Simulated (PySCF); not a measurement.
**triplet CHClF2 at 6 levels**

We compute a comparison of 6 runs (U-revPBE/6-311+G**, U-wB97X/6-311+G**, UB2PLYP/6-311+G**, UB3LYP/6-311+G**, UCAM-B3LYP/6-311+G**, UTPSS/6-311+G**) of triplet CHClF2. 

The calculation is run with PySCF 2.14.0.

3 further runs of the same task are left out: 3 set aside as unsound or not needed. Runs told in other sessions of the task aren't counted.

### 1 The molecule

The species is CHClF2 (5 atoms), meant as a triplet with charge 0. As SMILES of the parent species, `FC(F)Cl`. The coordinates come from a PBE0-D4/def2-TZVP relaxation. That shape belongs to the parent species and isn't relaxed for this state.

Bond lengths: F1–C2 1.334 Å, C2–F3 1.334 Å, C2–Cl4 1.763 Å, C2–H5 1.090 Å. Angles: F1–C2–F3 108.3°, F1–C2–Cl4 109.7°, F3–C2–Cl4 109.7°, F1–C2–H5 110.0°, F3–C2–H5 110.0°, Cl4–C2–H5 109.0°.

### 2 The energy at U-revPBE/6-311+G(d,p) (run 1)

Contents of calc.py:

```python
from pyscf import gto, dft

mol = gto.Mole()
mol.atom = '''
F      0.073510    -1.073553     2.309812
C      0.206736     0.044598     0.053479
F      1.595307    -1.409547    -1.468128
Cl    -2.855376     0.394764    -1.210937
H      1.074498     1.904466     0.237728
'''
mol.spin = 2
mol.unit = 'bohr'
mol.max_memory = 1860
mol.charge = 0
mol.basis = '6-311+g**'
mol.verbose = 4
mol.build()

myscf = dft.UKS(mol)
myscf.xc = 'revpbe'
myscf.conv_tol = 1e-10
myscf.grids.level = 5
myscf.kernel()
if not myscf.converged:
    myscf = myscf.newton().run(myscf.mo_coeff, myscf.mo_occ)

energy = myscf.e_tot
print('Final energy', energy)
```

Run with:

```console
OMP_NUM_THREADS=1 python calc.py
```

Standard output:

```text
PySCF version 2.14.0

[... 56 lines left out ...]
[... the frontier-level lines of each cycle are left out ...]
[... 11 lines left out ...]
[... 11 lines left out ...]
[... 11 lines left out ...]
[... 11 lines left out ...]
[... 11 lines left out ...]
[... 11 lines left out ...]
[... 1 line left out ...]
cycle= 13 E= -698.247826738979  delta_E= -1.85e-09  |g|= 2.47e-05  |ddm|= 0.000356


cycle= 14 E= -698.247826739389  delta_E= -4.1e-10  |g|= 8.71e-06  |ddm|= 0.000261


cycle= 15 E= -698.247826739447  delta_E= -5.82e-11  |g|= 2.85e-06  |ddm|= 6.42e-05


Extra cycle  E= -698.247826739409  delta_E= 3.89e-11  |g|= 9.18e-06  |ddm|= 4.52e-05
converged SCF energy = -698.247826739409  <S^2> = 2.0023372  2S+1 = 3.0015577
Final energy -698.2478267394085
```

It took 38 s on 1 thread of Arm Neoverse V1, shared host; peak memory 0.54 GiB.

### 3 A single-point energy at U-wB97X/6-311+G(d,p) (run 2)

Contents of start.xyz:

```xyz
5
CHClF2
F      0.038900    -0.568100     1.222300
C      0.109400     0.023600     0.028300
F      0.844200    -0.745900    -0.776900
Cl    -1.511000     0.208900    -0.640800
H      0.568600     1.007800     0.125800
```

Contents of job.py:

```python
from pyscf import gto, dft

molecule = gto.Mole()
molecule.atom = 'start.xyz'
molecule.spin = 2
molecule.basis = '6-311+g**'
molecule.charge = 0
molecule.max_memory = 1860
molecule.verbose = 3
molecule.build()

calc0 = dft.UKS(molecule, xc='wb97x')
calc0.grids.level = 5
calc0.conv_tol = 1e-10
calc0.kernel()
if not calc0.converged:
    calc0 = calc0.newton().run(calc0.mo_coeff, calc0.mo_occ)

energy = calc0.e_tot
print('Final energy', energy)
```

Run with:

```console
OMP_NUM_THREADS=1 python job.py
```

Standard output:

```text
WARN: HOMO 0.0500754027790951 >= LUMO -0.39215370033322

WARN: HOMO -0.228943222628743 >= LUMO -0.287438770146693

WARN: HOMO -0.171189666774353 >= LUMO -0.239451759745748

WARN: HOMO -0.170543486561982 >= LUMO -0.21788624217136

WARN: HOMO -0.174940491344003 >= LUMO -0.20329655730778

WARN: HOMO -0.178301728010467 >= LUMO -0.192222987133135

WARN: HOMO -0.179138389709081 >= LUMO -0.187637872580126

WARN: HOMO -0.178380523879383 >= LUMO -0.190412829676816

WARN: HOMO -0.178420591505187 >= LUMO -0.186649694585142

WARN: HOMO -0.178219437957935 >= LUMO -0.189231142063093

WARN: HOMO -0.178273610210297 >= LUMO -0.18917913390807

WARN: HOMO -0.178222331125596 >= LUMO -0.189357310806287

WARN: HOMO -0.178201353576355 >= LUMO -0.189753236482872

WARN: HOMO -0.1782299353751 >= LUMO -0.189619866367309

WARN: HOMO -0.178218806522224 >= LUMO -0.189618236574944

WARN: HOMO -0.178229367100272 >= LUMO -0.18961789507253

WARN: HOMO -0.178225169933867 >= LUMO -0.189621110179132

WARN: HOMO -0.178225220764531 >= LUMO -0.189623508440974

WARN: HOMO -0.17822537498445 >= LUMO -0.189624240843088

WARN: HOMO -0.178225393810862 >= LUMO -0.189624029925838

WARN: HOMO -0.17822535535727 >= LUMO -0.189623859583307

converged SCF energy = -698.341037289709  <S^2> = 2.0047444  2S+1 = 3.0031613
Final energy -698.3410372897092
```

Wall time 68 s (1 thread of Arm Neoverse V1, shared host); peak memory 0.54 GiB.

Runs 3 to 5 aren't shown in full; the table further down has their settings and results.

### 4 A single-point energy at UTPSS/6-311+G(d,p) (run 6)

Contents of calc.py:

```python
from pyscf import gto, dft

system = gto.M(
    atom='''
F      0.073510    -1.073553     2.309812
C      0.206736     0.044598     0.053479
F      1.595307    -1.409547    -1.468128
Cl    -2.855376     0.394764    -1.210937
H      1.074498     1.904466     0.237728
''',
    max_memory=1860,
    basis='6-311+g**',
    charge=0,
    unit='bohr',
    spin=2,
    verbose=3,
)

calc0 = dft.UKS(system)
calc0.xc = 'tpss'
calc0.grids.level = 5
calc0.conv_tol = 1e-10
calc0.kernel()
if not calc0.converged:
    calc0 = calc0.newton().run(calc0.mo_coeff, calc0.mo_occ)

e_final = calc0.e_tot
print('Final energy', e_final)
```

Run with:

```console
OMP_NUM_THREADS=1 python calc.py
```

Standard output:

```text
WARN: HOMO -0.0212659711675377 >= LUMO -0.333700036164732

WARN: HOMO -0.106145723557488 >= LUMO -0.281513460323508

WARN: HOMO -0.0525757068708945 >= LUMO -0.292513721746491

WARN: HOMO -0.0538366369809255 >= LUMO -0.316658520378616

WARN: HOMO -0.0609551631967685 >= LUMO -0.31269929335418

WARN: HOMO -0.0628938956068567 >= LUMO -0.315762709353627

WARN: HOMO -0.060670165901272 >= LUMO -0.313287022050918

WARN: HOMO -0.0616768055116537 >= LUMO -0.314052031112406

WARN: HOMO -0.0615727513238449 >= LUMO -0.31384588467427

WARN: HOMO -0.0615803849216222 >= LUMO -0.313851344913072

WARN: HOMO -0.0615742553795081 >= LUMO -0.313841423623071

WARN: HOMO -0.061568978387363 >= LUMO -0.313833393612627

WARN: HOMO -0.0615701363632155 >= LUMO -0.313832931030913

WARN: HOMO -0.0615697742204135 >= LUMO -0.313830144476386

WARN: HOMO -0.0615695931120162 >= LUMO -0.313831102731063

WARN: HOMO -0.0615693581336816 >= LUMO -0.31383030997346

converged SCF energy = -698.446677354216  <S^2> = 2.003501  2S+1 = 3.0023331
Final energy -698.4466773542158
```

It took 91 s on 1 thread of Arm Neoverse V1, shared host; peak memory 0.58 GiB.

### 5 All runs side by side

| run | level | frozen core orbitals | energy (Eh) | dipole moment (D) | HOMO energy (eV) | ⟨S²⟩ | wall time |
| --- | --- | --- | --- | --- | --- | --- | --- |
| 1 | U-revPBE/6-311+G** | – | -698.247827 | 0.97 | -1.59 | 2.002 | 38 s |
| 2 | U-wB97X/6-311+G** | – | -698.341037 | 1.51 | -4.85 | 2.005 | 68 s |
| 3 | UB2PLYP/6-311+G** | 8 | -698.082261 | 1.56 | -3.87 | 2.007 | 50 s |
| 4 | UB3LYP/6-311+G** | – | -698.420150 | 1.26 | -2.59 | 2.003 | 44 s |
| 5 | UCAM-B3LYP/6-311+G** | – | -698.354448 | 1.46 | -4.04 | 2.004 | 64 s |
| 6 | UTPSS/6-311+G** | – | -698.446677 | 1.14 | -1.68 | 2.004 | 91 s |

### 6 Summary of results

```
                                 quantity          value
                      run 6: total energy  -698.44668 Eh
                     run 6: dipole moment         1.14 D
run 6: HOMO energy (highest over α and β)       -1.68 eV
                              run 6: ⟨S²⟩          2.004
```

In words: The dipole moment (its size) runs from 0.97 D (U-revPBE/6-311+G**) to 1.56 D (UB2PLYP/6-311+G**). A double hybrid's value is that of its SCF part. Totals of different functionals can't be ranked against each other. All runs together took 5.9 min, the longest 91 s.
